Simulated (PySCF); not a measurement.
# Static response to an electric field

Species: 2-fluoro-1-methylenecyclopropane, C4H5F.
Structure used (GFN2-xTB), in Å, numbered top down from 1:
```xyz
10
C4H5F angstrom
C      1.5895   -0.4882    0.3017
C      0.3672   -0.1173    0.0219
C     -0.5496    0.8519   -0.5930
C     -1.0720   -0.3480    0.1635
F     -1.6670   -0.1356    1.3782
H      1.7928   -1.3652    0.8941
H      2.4413    0.0714   -0.0494
H     -0.6454    1.8194   -0.1202
H     -0.6725    0.8739   -1.6663
H     -1.5755   -1.1576   -0.3529
```

Level: wB97X-D/def2-SVPD (PySCF), static field, nuclei fixed, core orbitals frozen in the response. The polarisability tensor in these axes (au):

```
x   60.58 -5.25  2.71
y   -5.25 43.70 -4.51
z    2.71 -4.51 40.97
```

Problem. What are the eigenvalues, a third of the trace, and Δα (Δα² = ½Σ(αi − αj)² over the three pairs)?

Solution. Principal values 37.58, 44.89 and 62.77 au; mean 48.42 au = 7.17 Å³ = 7.98 × 10⁻⁴⁰ C²·m²/J; Δα = 22.45 au (46 % of the mean).

Problem. What is the dipole moment, and where does it point?

Solution. (0.89, -0.01, -1.63) D, 1.86 D in size, pointing from the negative to the positive side. Measured along this direction, the outermost atoms are F5 at the negative end and H7 and H9 at the positive end.

Problem. Orientational against electronic polarisability at 250 K (dilute gas, rigid molecules)?

Solution. In Gaussian units μ²/3kT = 33.25 Å³ against 7.17 Å³, a ratio of 4.63; the Debye molar polarisation (4π/3)N_A(α + μ²/3kT) is 102.0 cm³/mol, leaving out the vibrational part.

Problem. Form Σ f/ω² (atomic units) for the 8 lowest TDDFT singlets, given as eV and f, and set it beside the mean polarisability, which is this sum over all singlets: 6.22, 0.0006; 6.84, 0.0579; 7.32, 0.3807; 8.01, 0.0521; 8.56, 0.0181; 8.85, 0.0153; 8.96, 0.0174; 9.11, 0.0059.

Solution. They add up to 7.33 au, 15.1 % of the 48.42 au; the largest single term is 5.26 au, from the state at 7.32 eV. Terms in order: 0.01, 0.92, 5.26, 0.60, 0.18, 0.14, 0.16, 0.05 au. Higher excitations give the rest. The strengths listed sum to 0.548.

Problem. What molar refraction does this α imply?

Solution. Lorentz–Lorenz: R = (4π/3)N_A α = 2.5225 cm³/(mol·Å³) × 7.17 Å³ = 18.1 cm³/mol, in the limit of long wavelengths.

Problem. Along which axes do the principal values lie, and how far do the nuclei extend along each?

Solution. Largest value along (0.94, -0.30, 0.18), where the nuclei span 3.53 Å; middle along (0.35, 0.73, -0.60), 2.89 Å; least along (0.05, 0.62, 0.78), 2.07 Å. The response follows the extents in order.

Problem. Traceless (Buckingham) quadrupole moment about the centre of nuclear charge: eigenvalues?

Solution. -5.29, 2.06, 3.23 D·Å. The values depend on the origin, since the dipole doesn't vanish. The electronic extent ⟨r²⟩ about the same centre is 398 bohr², a root-mean-square distance of 1.71 Å for the 38 electrons.

Isolated species at its GFN2-xTB geometry, gas phase.

Timing: the TDDFT wB97X-D/def2-SVPD run behind this (10 atoms in its input) needed 26 s of wall time on one thread of Arm Neoverse N1, with a peak memory of 0.57 GiB. The host was shared with other jobs, which can slow a run.
